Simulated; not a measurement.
The first iterations of a band of C2H3NO (7 atoms, charge 0, multiplicity 1).

Theory: RKS PBE-D4/def2-SVP.

```
movable images  : 5
climbing image  : yes
spring          : 5.0 eV/Å²
optimiser       : quadratic models (default)
start path      : IDPP
force threshold : 0.03 eV/Å
iteration limit : 60
end points      : relaxed
```

Image 0:

```xyz
7
Properties=species:S:1:pos:R:3
N -0.614 0.924 -0.266
C 0.530 0.209 0.227
C 0.537 -1.126 0.207
O 0.475 -2.303 0.156
H -0.802 0.749 -1.260
H -1.471 0.731 0.265
H 1.408 0.747 0.625
```

Image 6:

```xyz
7
Properties=species:S:1:pos:R:3
N -0.619 0.923 -0.256
C 0.530 0.210 0.228
C 0.542 -1.126 0.196
O 0.481 -2.302 0.139
H -1.476 0.715 0.270
H -0.803 0.764 -1.253
H 1.406 0.748 0.629
```

| iteration | highest image above the first end (eV) | largest band force component (eV/Å) |
| --- | --- | --- |
| 1 | 0.614 | 1.397 |
| 2 | 0.442 | 0.741 |

Task: Does the band converge within its limit, and where does its top end?

Result: The run converged. It ended after 8 iterations with the highest image 0.297 eV above the first end. A vibrational analysis at the climbing image gives 2 clearly imaginary modes (641i, 325i cm⁻¹): a point of higher order, so a lower path passes nearby.

The run took 36 s on 1 CPU thread of a shared host.
